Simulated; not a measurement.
Pulling on the C1–N2 bond in CH5N (SMILES CN) (multiplicity 1 held, fragments rigid). Energies count from the point at 1.462 Å.
Geometry at that point (charge 0, multiplicity 1):
```xyz
7

C     -0.700     0.067     0.071
N      0.737    -0.049    -0.175
H     -1.233    -0.631    -0.575
H     -1.030     1.072    -0.198
H     -1.014    -0.125     1.107
H      1.066    -0.978     0.056
H      1.254     0.600     0.406
```

R- and RO- levels are restricted; in cc, def2 and unpolarised 6-31G sets they are followed outwards from rest. U- levels take the lowest unrestricted solution at each point, which mixes spins at long bonds. Active spaces are followed from a long bond inwards. Curves can end on different states.

Cores are frozen in the correlated methods.

Run with Gaussian orbitals. Values without a source in brackets are computed.

**Question.** What energy at R = 4.680 Å does R-wB97X-V/cc-pVTZ give?

**Answer.** 7.99 eV

**Question.** Give the energy at R = 4.680 Å at the level FIC-MRCISD+Q on CASSCF(2,2)/cc-pVTZ.

**Answer.** 4.21 eV

**Question.** Give the energy at R = 4.680 Å at the level U-PBE/cc-pVTZ.

**Answer.** 4.43 eV

Doubts at one or more of the structures used: a spin-contaminated determinant (U-PBE/cc-pVTZ); a restricted determinant that unrestricted orbitals would lower (R-wB97X-V/cc-pVTZ).
